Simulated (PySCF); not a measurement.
Point-charge models of `CC1=N[C@H]1C` against its computed dipole.

Coordinates (PBE0-D3(BJ)/def2-SVP, Å) and charges (e) from the PBE0/pcSseg-1 density (PySCF):

```
atom       x       y       z  Mulliken      IAO  Hirshfeld  ESP-fitted
  C1   1.771   0.459   0.009   -0.2210  -0.4418    -0.0974     -0.5177
  C2   0.496  -0.019   0.565   +0.0215  +0.1639    +0.0836     +0.4053
  N3  -0.107  -0.122   1.661   -0.2874  -0.2905    -0.1826     -0.4600
  C4  -0.825  -0.594   0.408   -0.1955  -0.0548    -0.0178     +0.0777
  C5  -2.014   0.182  -0.092   -0.2214  -0.4277    -0.1236     -0.4084
  H6   1.588   1.246  -0.739   +0.1451  +0.1687    +0.0615     +0.1592
  H7   2.416   0.855   0.806   +0.1406  +0.1649    +0.0590     +0.1864
  H8   2.291  -0.362  -0.510   +0.1458  +0.1688    +0.0613     +0.1403
  H9  -0.915  -1.687   0.312   +0.1190  +0.1217    +0.0323     +0.0573
 H10  -2.940  -0.153   0.401   +0.1266  +0.1442    +0.0438     +0.1407
 H11  -2.147   0.051  -1.178   +0.1167  +0.1409    +0.0403     +0.0793
 H12  -1.893   1.257   0.110   +0.1099  +0.1416    +0.0395     +0.1398
```

Problem. Form Σ q r in debye for every column and set it beside the full dipole.

Solution. The full density gives (1.05, 0.23, -2.51) D, 2.73 D in size; dipole vectors point from the negative to the positive end.

| scheme | μx | μy | μz | size (D) | share of the full size (%) | angle to the full dipole (°) |
| --- | --- | --- | --- | --- | --- | --- |
| Mulliken | 1.06 | 0.87 | -3.04 | 3.33 | 122 | 11 |
| IAO | 0.88 | 0.15 | -2.45 | 2.60 | 95 | 3 |
| Hirshfeld | 1.02 | 0.29 | -1.43 | 1.78 | 65 | 13 |
| ESP-fitted | 1.03 | 0.28 | -2.46 | 2.69 | 98 | 1 |

Problem. Which set comes closest?

Solution. Length of the difference vector: ESP-fitted 0.07 D, IAO 0.20 D, Mulliken 0.83 D, Hirshfeld 1.08 D. Closest: ESP-fitted. 

Problem. What is left for the Hirshfeld atoms' own dipoles?

Solution. The shares of the density sum to the whole, so what Σ q r misses lies in dipoles about the nuclei. The atomic dipoles sum to (1.05, 0.23, -2.51) − (1.02, 0.29, -1.43) = (0.03, -0.06, -1.08) D, 1.08 D in size.

Problem. With the origin at the mean of the coordinates, (-0.190, 0.093, 0.146) Å, which are the largest single terms, by size, of the ESP-fitted dipole along the direction of the full one?

Solution. N3 +3.04, C1 -2.27, H6 +1.22, H8 +1.03, C5 +0.94 D; all 12 atoms together +2.69 D. The single terms depend on the origin, their sum doesn't.

Problem. Give the size of the full dipole in other units.

Solution. 2.73 D = 1.074 au = 0.568 e·Å = 9.10 × 10⁻³⁰ C·m.

Isolated species at its PBE0-D3(BJ)/def2-SVP geometry, gas phase.

The PBE0/pcSseg-1 NMR shielding run behind this (12 atoms in its input) needed 8.9 s of wall time on one thread (processor not recorded).
